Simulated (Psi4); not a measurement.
# UB3LYP/6-31G(d) (Cartesian functions) run of [C4H2]+ (SMILES C#C[C]=[CH+]), part 2 of 2

Psi4 1.11.

## Step 3: The quartet, same level

job.inp reads:

```
memory 1600 mb

molecule {
  1 4
  C      1.819810    -0.389410    -0.346970
  C      0.639370    -0.067610    -0.212330
  C     -0.643770     0.212280     0.021650
  C     -1.821170     0.395140     0.330330
  H      2.840800    -0.682740    -0.418180
  H     -2.835040     0.532340     0.625480
  symmetry c1
  no_reorient
  no_com
}

set reference uks
set puream false
set e_convergence 1e-09
set d_convergence 1e-08
set scf_type pk
set dft_radial_points 99
set dft_spherical_points 590
set maxiter 200

result, w = energy('b3lyp/6-31G*', return_wfn=True)
oeprop(w, 'DIPOLE', 'WIBERG_LOWDIN_INDICES', 'MAYER_INDICES', title='B3LYP')
```

On the command line:

```bash
psi4 -i job.inp -o job.out -n 1
```

job.out:

```text
Psi4 1.11 release

  Memory set to   1.490 GiB by Python driver.

   => Loading Basis Set <=

    Name: 6-31G*
    Role: ORBITAL
    Keyword: BASIS

         ---------------------------------------------------------
                                   SCF
                              UKS Reference
                        1 Threads,   1525 MiB Core
         ---------------------------------------------------------

  ==> Geometry <==

    Molecular point group: c1
    Full point group: C1

    Geometry (in Angstrom), charge = 1, multiplicity = 4:

       Center              X                  Y                   Z               Mass
    ------------   -----------------  -----------------  -----------------  -----------------
         C            1.819810000000    -0.389410000000    -0.346970000000    12.000000000000
         C            0.639370000000    -0.067610000000    -0.212330000000    12.000000000000
         C           -0.643770000000     0.212280000000     0.021650000000    12.000000000000
         C           -1.821170000000     0.395140000000     0.330330000000    12.000000000000
         H            2.840800000000    -0.682740000000    -0.418180000000     1.007825032230
         H           -2.835040000000     0.532340000000     0.625480000000     1.007825032230

  Running in c1 symmetry.

  Rotational constants: A =     44.47470  B =      0.14763  C =      0.14714 [cm^-1]
  Rotational constants: A = 1333318.10220  B =   4425.78701  C =   4411.16558 [MHz]
  Nuclear repulsion =   77.020939584956309

  Charge       = 1
  Multiplicity = 4
  Electrons    = 25
  Nalpha       = 14
  Nbeta        = 11

  ==> Algorithm <==

  SCF Algorithm Type is PK.
  DIIS enabled.
  MOM disabled.
  Fractional occupation disabled.
  Guess Type is SAD.
  Energy threshold   = 1.00e-09
  Density threshold  = 1.00e-08
  Integral threshold = 1.00e-12

  ==> Primary Basis <==

  Basis Set: 6-31G*
    Blend: 6-31G*
    Number of shells: 28
    Number of basis functions: 64
    Number of Cartesian functions: 64
    Spherical Harmonics?: false
    Max angular momentum: 2

  ==> DFT Potential <==

   => LibXC <=

    Version 7.1.2

   => Composite Functional: B3LYP <=

    B3LYP Hyb-GGA Exchange-Correlation Functional

    Deriv               =              1
    GGA                 =           TRUE
    Meta                =          FALSE

    Exchange Hybrid     =           TRUE
    MP2 Hybrid          =          FALSE

   => Exchange Functionals <=

    0.0800   Slater exchange
    0.7200         Becke 88

   => Exact (HF) Exchange <=

    0.2000               HF

   => Correlation Functionals <=

    0.1900   Vosko, Wilk & Nusair (VWN5_RPA)
    0.8100   Lee, Yang & Parr

   => LibXC Density Thresholds  <==

    XC_HYB_GGA_XC_B3LYP:  1.00E-15

   => Molecular Quadrature <=

    Radial Scheme          =       TREUTLER
    Pruning Scheme         =           NONE
    Nuclear Scheme         =       TREUTLER

    Blocking Scheme        =         OCTREE
    BS radius alpha        =              1
    Pruning alpha          =              1
    Radial Points          =             99
    Spherical Points       =            590
    Total Points           =         329068
    Total Blocks           =           2496
    Max Points             =            256
    Max Functions          =             63
    Weights Tolerance      =       1.00E-15

  ==> Integral Setup <==

  Using in-core PK algorithm.
   Calculation information:
      Number of atoms:                   6
      Number of AO shells:              28
      Number of primitives:             68
      Number of atomic orbitals:        64
      Number of basis functions:        64

      Integral cutoff                 1.00e-12
      Number of threads:                 1

  Performing in-core PK
  Using 4328480 doubles for integral storage.
  We computed 76327 shell quartets total.
  Whereas there are 82621 unique shell quartets.

  ==> DiskJK: Disk-Based J/K Matrices <==

    J tasked:                  Yes
    K tasked:                  Yes
    wK tasked:                  No
    Memory [MiB]:              640
    Schwarz Cutoff:          1E-12

  Cached 100.0% of DFT collocation blocks in 0.493 [GiB].

  Minimum eigenvalue in the overlap matrix is 9.6194063951E-05.
  Reciprocal condition number of the overlap matrix is 1.5235735128E-05.
    Using symmetric orthogonalization.

  ==> Pre-Iterations <==

  SCF Guess: Superposition of Atomic Densities via on-the-fly atomic UHF (no occupation information).

   -------------------------
    Irrep   Nso     Nmo
   -------------------------
     A         64      64
   -------------------------
    Total      64      64
   -------------------------

  ==> Iterations <==

                        Total Energy        Delta E     RMS |[F,P]|

   @UKS iter SAD:  -152.78555712237753   -1.52786e+02   0.00000e+00
   @UKS iter   1:  -152.92042687359063   -1.34870e-01   5.39081e-03 ADIIS/DIIS
   @UKS iter   2:  -152.95106386008112   -3.06370e-02   4.08058e-03 ADIIS/DIIS
   @UKS iter   3:  -152.98491731968247   -3.38535e-02   1.65904e-03 ADIIS/DIIS
   @UKS iter   4:  -152.99108799770886   -6.17068e-03   2.22130e-04 ADIIS/DIIS
   @UKS iter   5:  -152.99135661264467   -2.68615e-04   7.19030e-05 DIIS
   @UKS iter   6:  -152.99134521616992    1.13965e-05   1.38896e-04 ADIIS/DIIS
   @UKS iter   7:  -152.99139524280963   -5.00266e-05   2.12217e-05 DIIS
   @UKS iter   8:  -152.99139698083826   -1.73803e-06   1.50104e-06 DIIS
   @UKS iter   9:  -152.99139700116831   -2.03300e-08   4.89610e-07 DIIS
   @UKS iter  10:  -152.99139700480538   -3.63707e-09   2.21865e-07 DIIS
   @UKS iter  11:  -152.99139700765420   -2.84882e-09   2.01225e-07 DIIS
   @UKS iter  12:  -152.99139700969738   -2.04318e-09   1.97701e-07 DIIS
   @UKS iter  13:  -152.99139701165416   -1.95678e-09   1.96629e-07 DIIS
   @UKS iter  14:  -152.99139701604574   -4.39158e-09   1.96248e-07 DIIS
   @UKS iter  15:  -152.99139704668858   -3.06428e-08   1.94052e-07 DIIS
   @UKS iter  16:  -152.99139712143347   -7.47449e-08   1.90064e-07 DIIS
   @UKS iter  17:  -152.99139720553760   -8.41041e-08   1.87101e-07 DIIS
   @UKS iter  18:  -152.99139723400785   -2.84703e-08   1.80334e-07 DIIS
   @UKS iter  19:  -152.99139764654498   -4.12537e-07   8.49336e-07 DIIS
   @UKS iter  20:  -152.99139766523879   -1.86938e-08   1.01840e-06 DIIS
   @UKS iter  21:  -152.99139786433184   -1.99093e-07   8.82566e-06 DIIS
   @UKS iter  22:  -152.99139793159932   -6.72675e-08   7.59877e-06 DIIS
   @UKS iter  23:  -152.99139796293346   -3.13341e-08   6.73495e-06 DIIS
   @UKS iter  24:  -152.99139795792593    5.00754e-09   6.84087e-06 DIIS
   @UKS iter  25:  -152.99139797542051   -1.74946e-08   6.57393e-06 DIIS
   @UKS iter  26:  -152.99139807428361   -9.88631e-08   4.93282e-06 DIIS
   @UKS iter  27:  -152.99139816776272   -9.34791e-08   9.29433e-07 DIIS
   @UKS iter  28:  -152.99139817140110   -3.63838e-09   1.65597e-08 DIIS
   @UKS iter  29:  -152.99139817151340   -1.12294e-10   3.28339e-08 DIIS
   @UKS iter  30:  -152.99139817157035   -5.69571e-11   1.83731e-08 DIIS
   @UKS iter  31:  -152.99139817155026    2.00941e-11   3.81004e-09 DIIS
  Energy and wave function converged.

  ==> Post-Iterations <==

   Electrons on quadrature grid:
      Nalpha   =   14.0000000195 ; deviation = 1.955e-08
      Nbeta    =   11.0000000187 ; deviation = 1.866e-08
      Ntotal   =   25.0000000382 ; deviation = 3.821e-08

   @Spin Contamination Metric:   2.722522326E-02
   @S^2 Expected:                3.750000000E+00
   @S^2 Observed:                3.777225223E+00
   @S   Expected:                1.500000000E+00
   @S   Observed:                1.500000000E+00

    Orbital Energies [Eh]
    ---------------------

    Alpha Occupied:

       1A    -10.514412     2A    -10.514365     3A    -10.507499
       4A    -10.506658     5A     -1.105562     6A     -1.061545
       7A     -0.915188     8A     -0.800755     9A     -0.781733
      10A     -0.655936    11A     -0.644683    12A     -0.576032
      13A     -0.562030    14A     -0.379723

    Alpha Virtual:

      15A     -0.312603    16A     -0.143017    17A     -0.126576
      18A     -0.100412    19A     -0.092892    20A      0.019729
      21A      0.172400    22A      0.179697    23A      0.187534
      24A      0.244557    25A      0.245846    26A      0.291109
      27A      0.296526    28A      0.403022    29A      0.409569
      30A      0.498985    31A      0.521457    32A      0.528947
      33A      0.534543    34A      0.702890    35A      0.739858
      36A      0.820949    37A      0.923894    38A      1.028313
      39A      1.032971    40A      1.157846    41A      1.158588
      42A      1.233845    43A      1.265892    44A      1.266980
      45A      1.372273    46A      1.376716    47A      1.450930
      48A      1.522066    49A      1.523132    50A      1.614543
      51A      1.719714    52A      1.720297    53A      1.968797
      54A      1.980759    55A      2.004846    56A      2.306709
      57A      2.706577    58A      2.711307    59A      2.791816
      60A      3.281094    61A      3.767647    62A      3.879232
      63A      4.062093    64A      4.994078

    Beta Occupied:

       1A    -10.503245     2A    -10.502377     3A    -10.495317
       4A    -10.495260     5A     -1.064664     6A     -1.005789
       7A     -0.883944     8A     -0.779096     9A     -0.765434
      10A     -0.597655    11A     -0.581875

    Beta Virtual:

      12A     -0.445423    13A     -0.428931    14A     -0.256658
      15A     -0.238022    16A     -0.100122    17A     -0.075377
      18A     -0.074719    19A     -0.063301    20A      0.041814
      21A      0.186413    22A      0.197625    23A      0.206813
      24A      0.268196    25A      0.279431    26A      0.335851
      27A      0.349004    28A      0.432671    29A      0.445517
      30A      0.518080    31A      0.536465    32A      0.549051
      33A      0.555069    34A      0.716727    35A      0.758388
      36A      0.837651    37A      0.946085    38A      1.057454
      39A      1.074521    40A      1.206717    41A      1.206747
      42A      1.253642    43A      1.341744    44A      1.342382
      45A      1.390718    46A      1.401356    47A      1.498632
      48A      1.598856    49A      1.598898    50A      1.638749
      51A      1.771195    52A      1.771641    53A      1.995933
      54A      2.024139    55A      2.039750    56A      2.336838
      57A      2.732843    58A      2.748020    59A      2.814324
      60A      3.295693    61A      3.802560    62A      3.927164
      63A      4.090509    64A      5.012916

    Final Occupation by Irrep:
              A
    DOCC [    11 ]
    SOCC [     3 ]
    NA   [    14 ]
    NB   [    11 ]

  @UKS Final Energy:  -152.99139817155026

   => Energetics <=

    Nuclear Repulsion Energy =             77.0209395849563094
    One-Electron Energy =                -350.0143441829367248
    Two-Electron Energy =                 137.7935283350280145
    DFT Exchange-Correlation Energy =     -17.7915219085978507
    Empirical Dispersion Energy =           0.0000000000000000
    VV10 Nonlocal Energy =                  0.0000000000000000
    Total Energy =                       -152.9913981715502587

  UHF NO Occupations:
  HONO-2 :   12  A 1.0000000
  HONO-1 :   13  A 1.0000000
  HONO-0 :   14  A 1.0000000
  LUNO+0 :   15  A 0.0097856
  LUNO+1 :   16  A 0.0016010
  LUNO+2 :   17  A 0.0015470
  LUNO+3 :   18  A 0.0005294

Computation Completed

Properties will be evaluated at   0.000000,   0.000000,   0.000000 [a0]

Properties computed using the SCF density matrix

 Multipole Moments:

 ------------------------------------------------------------------------------------
     Multipole            Electronic (a.u.)      Nuclear  (a.u.)        Total (a.u.)
 ------------------------------------------------------------------------------------

 L = 1.  Multiply by 2.5417464519 to convert [e a0] to [Debye]
 Dipole X            :          0.0594332           -0.0544241            0.0050091
 Dipole Y            :         -1.4233554            1.4210740           -0.0022814
 Dipole Z            :          1.9932788           -1.9589279            0.0343509
 Magnitude           :                                                    0.0347891

 ------------------------------------------------------------------------------------

	total time  =         27 seconds =       0.45 minutes

Properties will be evaluated at   0.000000,   0.000000,   0.000000 [a0]

Properties computed using the B3LYP density matrix

 Multipole Moments:

 ------------------------------------------------------------------------------------
     Multipole            Electronic (a.u.)      Nuclear  (a.u.)        Total (a.u.)
 ------------------------------------------------------------------------------------

 L = 1.  Multiply by 2.5417464519 to convert [e a0] to [Debye]
 Dipole X            :          0.0594332           -0.0544241            0.0050091
 Dipole Y            :         -1.4233554            1.4210740           -0.0022814
 Dipole Z            :          1.9932788           -1.9589279            0.0343509
 Magnitude           :                                                    0.0347891

 ------------------------------------------------------------------------------------

  Mayer Bond Indices:

  Total Bond Index:
  Irrep: 1 Size: 6 x 6

                 1                   2                   3                   4                   5

    1     0.00000000000000     1.51083574291976     0.05446191049886     0.26333379366060     0.78439858618465
    2     1.51083574291976     0.00000000000000     1.18842558162652     0.05666938868350     0.09719350160588
    3     0.05446191049886     1.18842558162652     0.00000000000000     1.53416334669496    -0.00719448296919
    4     0.26333379366060     0.05666938868350     1.53416334669496     0.00000000000000    -0.00341921337969
    5     0.78439858618465     0.09719350160588    -0.00719448296919    -0.00341921337969     0.00000000000000
    6    -0.00359220030230    -0.00656906270987     0.09430840933532     0.78638576748954     0.00040343355932

                 6

    1    -0.00359220030230
    2    -0.00656906270987
    3     0.09430840933532
    4     0.78638576748954
    5     0.00040343355932
    6     0.00000000000000

  Alpha Contribution:
  Irrep: 1 Size: 6 x 6

                 1                   2                   3                   4                   5

    1     0.00000000000000     0.87355041228309    -0.01781222321260     0.14044403622103     0.39006017338829
    2     0.87355041228309     0.00000000000000     0.51664428940397    -0.01623548523235     0.03237815284180
    3    -0.01781222321260     0.51664428940397     0.00000000000000     0.88463643590947    -0.00223617151715
    4     0.14044403622103    -0.01623548523235     0.88463643590947     0.00000000000000    -0.00083228857445
    5     0.39006017338829     0.03237815284180    -0.00223617151715    -0.00083228857445     0.00000000000000
    6    -0.00091353788500    -0.00207542731376     0.03152878238033     0.39060569092148     0.00010779652144

                 6

    1    -0.00091353788500
    2    -0.00207542731376
    3     0.03152878238033
    4     0.39060569092148
    5     0.00010779652144
    6     0.00000000000000

  Beta Contribution:
  Irrep: 1 Size: 6 x 6

                 1                   2                   3                   4                   5

    1     0.00000000000000     0.63728533063667     0.07227413371146     0.12288975743956     0.39433841279636
    2     0.63728533063667     0.00000000000000     0.67178129222256     0.07290487391585     0.06481534876408
    3     0.07227413371146     0.67178129222256     0.00000000000000     0.64952691078548    -0.00495831145204
    4     0.12288975743956     0.07290487391585     0.64952691078548     0.00000000000000    -0.00258692480524
    5     0.39433841279636     0.06481534876408    -0.00495831145204    -0.00258692480524     0.00000000000000
    6    -0.00267866241730    -0.00449363539611     0.06277962695498     0.39578007656807     0.00029563703788

                 6

    1    -0.00267866241730
    2    -0.00449363539611
    3     0.06277962695498
    4     0.39578007656807
    5     0.00029563703788
    6     0.00000000000000

  Atomic Valences:

 #  #
 Irrep: 1
      1:    2.609437832961563
      2:    2.846555152125785
      3:    2.864164765186462
      4:    2.637133083148908
      5:    0.871381825000981
      6:    0.870936347372004

  Wiberg Bond Indices using Orthogonal Lowdin Orbitals:

  Total Bond Index:
  Irrep: 1 Size: 6 x 6

                 1                   2                   3                   4                   5

    1     0.00000000000000     1.84397334838409     0.34461789285595     0.15636876634600     0.87092633313785
    2     1.84397334838409     0.00000000000000     1.89994298757128     0.34487702136812     0.05156125936203
    3     0.34461789285595     1.89994298757128     0.00000000000000     1.84632287556872     0.00726514703475
    4     0.15636876634600     0.34487702136812     1.84632287556872     0.00000000000000     0.00054137100716
    5     0.87092633313785     0.05156125936203     0.00726514703475     0.00054137100716     0.00000000000000
    6     0.00051933016301     0.00722937747979     0.05152155479297     0.87101587822472     0.00007814581420

                 6

    1     0.00051933016301
    2     0.00722937747979
    3     0.05152155479297
    4     0.87101587822472
    5     0.00007814581420
    6     0.00000000000000

  Alpha Contribution:
  Irrep: 1 Size: 6 x 6

                 1                   2                   3                   4                   5

    1     0.00000000000000     1.12331234597494     0.12874518672681     0.09396157189562     0.42365726515631
    2     1.12331234597494     0.00000000000000     0.83951425191554     0.12874447547326     0.02637425997216
    3     0.12874518672681     0.83951425191554     0.00000000000000     1.12532809146210     0.00391091601984
    4     0.09396157189562     0.12874447547326     1.12532809146210     0.00000000000000     0.00031227731391
    5     0.42365726515631     0.02637425997216     0.00391091601984     0.00031227731391     0.00000000000000
    6     0.00029100395047     0.00388104810502     0.02637926060234     0.42366910681960     0.00004529850076

                 6

    1     0.00029100395047
    2     0.00388104810502
    3     0.02637926060234
    4     0.42366910681960
    5     0.00004529850076
    6     0.00000000000000

  Beta Contribution:
  Irrep: 1 Size: 6 x 6

                 1                   2                   3                   4                   5

    1     0.00000000000000     0.72066100240915     0.21587270612914     0.06240719445038     0.44726906798153
    2     0.72066100240915     0.00000000000000     1.06042873565575     0.21613254589486     0.02518699938987
    3     0.21587270612914     1.06042873565575     0.00000000000000     0.72099478410662     0.00335423101491
    4     0.06240719445038     0.21613254589486     0.72099478410662     0.00000000000000     0.00022909369325
    5     0.44726906798153     0.02518699938987     0.00335423101491     0.00022909369325     0.00000000000000
    6     0.00022832621254     0.00334832937477     0.02514229419063     0.44734677140512     0.00003284731344

                 6

    1     0.00022832621254
    2     0.00334832937477
    3     0.02514229419063
    4     0.44734677140512
    5     0.00003284731344
    6     0.00000000000000

  Atomic Valences:

 #  #
 Irrep: 1
      1:    3.216405670886897
      2:    4.147583994165323
      3:    4.149670457823674
      4:    3.219125912514718
      5:    0.930372256355989
      6:    0.930364286474686

    Psi4 run time: 0:00:26.52
```

It took 28 s on 1 thread of Intel Xeon Platinum 8488C (Sapphire Rapids), shared host; peak memory 0.77 GiB.

## Step 4: Results

The summary covers parts 1 to 2.

Level: UB3LYP/6-31G* (Cartesian functions).

| quantity | value |
| --- | --- |
| doublet: total energy | -153.12884 Eh |
| doublet: HOMO energy (highest over α and β) | -14.09 eV |
| doublet: LUMO energy (lowest over α and β) | -12.13 eV |
| doublet: ⟨S²⟩ | 0.766 |
| quartet: total energy | -152.99140 Eh |
| quartet: HOMO energy (highest over α and β) | -10.33 eV |
| quartet: ⟨S²⟩ | 3.777 |
| vertical energy of the quartet above the doublet | 3.740 eV |

What this shows: At this shape the quartet lies 3.74 eV (86 kcal/mol) above the doublet.
